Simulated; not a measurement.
Computed with an electronic-structure code on PBE0-D4/def2-TZVP structures; ΔE is electronic, products minus reactants. CCSD(T)/CBS is the MP2 limit (def2-TZVPP, def2-QZVPP) plus CCSD(T) − MP2 in def2-TZVPP, frozen cores. This one scheme is used for every species. Double bonds are as drawn, so ΔE can hold a change between cis and trans. Functionals use def2-TZVPP. B3LYP here is the variant with VWN-RPA as its local correlation; programs differ in this. HSE06 is defined as in plane-wave codes. Each species was taken in one conformer, which may not be the lowest.

Consider the substitution at a C–C bond: `C/C=C/CCC` + NH₃ → `C/C=C/N` + `CCC`.

```csv
level,ΔE (kJ/mol),difference from CCSD(T)/CBS
B3LYP-D4,12.6,-11.2
ωB97X-V,15.1,-8.7
PBE,4.5,-19.3
r2SCAN0,11.1,-12.7
HSE06,7.9,-15.9
BHLYP,8.7,-15.1
CAM-B3LYP,7.4,-16.4
HF/def2-SVP,2.0,-21.8
SCS-MP2/def2-QZVPP,22.8,-1.0
MP2/CBS(def2),26.0,2.2
CCSD(T)/CBS,23.8,0
```

Largest T1 diagnostic among the species: 0.011.

Leaving LDA and LC-ωPBE aside and taking each functional with its dispersion term where it has one, the values, not all of them listed here, spread over 7.6 kJ/mol, from PBE-D4 to ωB97M-V. The D4 term adds +7.7 kJ/mol with B3LYP and +4.8 kJ/mol with PBE0; it sums over pairs of atoms, weighted by their polarisabilities, and B3LYP, whose exchange is more repulsive, gets the larger term. At CCSD(T), def2-SVP lies −11.6 kJ/mol from the extrapolated value and def2-TZVPP −1.1 kJ/mol.

CCSD(T)/CBS has its own doubt, a few kJ/mol and more with outer-core shells, so smaller differences from it don't rank the levels.

Wall times of runs on species here (4 to 18 atoms): PBE0-D4/def2-TZVPP single point (4 runs), 0.46 to 6.5 s each on 2 threads, plus one NVIDIA H100 GPU for one of the runs; PBE0-D4/def2-TZVP vibrational analysis (3 runs), 7.5 s to 2.4 min each on 2 threads. They ran on AMD EPYC 7R13 or Arm Neoverse V1 (where recorded). Some hosts and some GPUs were shared, and the program was a development build.
